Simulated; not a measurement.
Born–Oppenheimer molecular dynamics of ClH4NSi (7 atoms, charge 0, multiplicity 1). It starts from a rough guess of a transition structure, not a stationary point.

All numbers below come from UKS B3LYP/6-31G*.

* ensemble: NVE (velocity Verlet)
* time step: 0.5 fs
* steps asked: 150
* starting velocities drawn for: 300 K
* seed: 146851

Frames 5 fs apart, positions in Å.

Velocities at 0.0 fs (Å/ps):

```
Si -0.69 3.33 1.48
H 5.31 2.36 -10.38
N -3.70 -4.22 3.69
H 9.51 -8.50 -4.44
H 3.05 10.84 -32.20
Cl 1.80 -0.30 -1.57
H -10.78 -28.33 9.57
```

```xyz
7
Properties=species:S:1:pos:R:3 time_fs=0.0 energy_less_start_eV=0.000 T=300
Si -0.562 -0.220 0.122
H 0.605 0.782 1.195
N 0.698 0.304 -0.813
H 1.077 0.891 0.339
H -1.920 0.268 0.317
Cl -0.717 -2.170 0.650
H 0.819 0.146 -1.811
7
Properties=species:S:1:pos:R:3 time_fs=5.0 energy_less_start_eV=-1.770 T=3020
Si -0.560 -0.198 0.139
H 0.425 0.705 1.278
N 0.685 0.287 -0.799
H 1.101 0.751 -0.003
H -1.955 0.347 0.141
Cl -0.709 -2.174 0.643
H 0.831 0.046 -1.778
7
Properties=species:S:1:pos:R:3 time_fs=10.0 energy_less_start_eV=-2.885 T=4758
Si -0.560 -0.165 0.185
H -0.206 0.385 1.435
N 0.660 0.253 -0.835
H 1.646 0.857 -0.463
H -1.949 0.375 -0.111
Cl -0.702 -2.182 0.635
H 1.013 0.053 -1.750
7
Properties=species:S:1:pos:R:3 time_fs=15.0 energy_less_start_eV=-2.627 T=4351
Si -0.573 -0.131 0.241
H -0.822 0.167 1.770
N 0.705 0.252 -0.897
H 1.696 0.749 -0.796
H -1.828 0.294 -0.436
Cl -0.696 -2.193 0.626
H 1.000 -0.065 -1.820
7
Properties=species:S:1:pos:R:3 time_fs=20.0 energy_less_start_eV=-1.974 T=3342
Si -0.593 -0.102 0.295
H -1.170 0.150 1.870
N 0.765 0.260 -0.960
H 1.772 0.722 -0.804
H -1.674 0.166 -0.738
Cl -0.689 -2.206 0.615
H 0.598 -0.349 -1.827
7
Properties=species:S:1:pos:R:3 time_fs=25.0 energy_less_start_eV=-1.468 T=2560
Si -0.613 -0.081 0.336
H -1.185 0.310 1.529
N 0.790 0.262 -0.996
H 1.846 0.611 -0.815
H -1.526 0.030 -0.848
Cl -0.681 -2.219 0.603
H 0.324 -0.437 -1.568
7
Properties=species:S:1:pos:R:3 time_fs=30.0 energy_less_start_eV=-2.207 T=3697
Si -0.618 -0.076 0.336
H -1.159 0.777 1.494
N 0.764 0.290 -0.966
H 1.879 0.087 -0.954
H -1.510 -0.063 -0.800
Cl -0.672 -2.228 0.592
H 0.422 -0.521 -1.483
7
Properties=species:S:1:pos:R:3 time_fs=35.0 energy_less_start_eV=-1.162 T=2100
Si -0.610 -0.077 0.312
H -0.981 1.164 1.471
N 0.710 0.299 -0.909
H 1.907 -0.252 -0.869
H -1.712 -0.067 -0.725
Cl -0.662 -2.231 0.587
H 0.577 -0.536 -1.560
7
Properties=species:S:1:pos:R:3 time_fs=40.0 energy_less_start_eV=-2.833 T=4651
Si -0.604 -0.072 0.278
H -0.587 1.061 1.160
N 0.699 0.259 -0.852
H 1.394 -0.157 -0.437
H -1.910 0.015 -0.510
Cl -0.650 -2.228 0.586
H 0.484 -0.291 -1.696
7
Properties=species:S:1:pos:R:3 time_fs=45.0 energy_less_start_eV=-1.450 T=2543
Si -0.610 -0.074 0.222
H -0.118 0.938 1.183
N 0.647 0.225 -0.805
H 1.535 -0.240 0.090
H -2.003 0.139 -0.185
Cl -0.638 -2.219 0.589
H 0.437 -0.018 -1.801
7
Properties=species:S:1:pos:R:3 time_fs=50.0 energy_less_start_eV=-1.282 T=2323
Si -0.631 -0.086 0.176
H 0.207 0.757 1.505
N 0.634 0.185 -0.748
H 1.292 -0.060 -0.302
H -2.090 0.310 0.090
Cl -0.626 -2.203 0.596
H 0.789 0.123 -1.753
7
Properties=species:S:1:pos:R:3 time_fs=55.0 energy_less_start_eV=-1.331 T=2358
Si -0.665 -0.099 0.178
H 0.097 0.249 1.534
N 0.624 0.183 -0.786
H 1.847 -0.079 -0.289
H -2.033 0.486 0.231
Cl -0.618 -2.183 0.602
H 1.075 0.196 -1.692
```

Of the whole run (75 fs, mean temperature of the second half 3285 K): The conserved energy stayed within 4.2 meV per atom of its start (net change 0.25 meV per atom), so there is no drift, though single steps change it by up to 31 meV in the whole system, a sign of fast motions only just resolved. The system heated up, since it started high on the potential surface and ran downhill. A run of 0.075 ps of so small a system gives no equilibrium averages. The orbitals stay closed-shell, which can raise the energy where a bond breaks towards radicals; this wasn't checked here.

Run time: 3.1 min on 1 thread of AMD EPYC 9R45 96-Core Processor (Zen 5), on a shared host, peak memory 0.17 GiB.
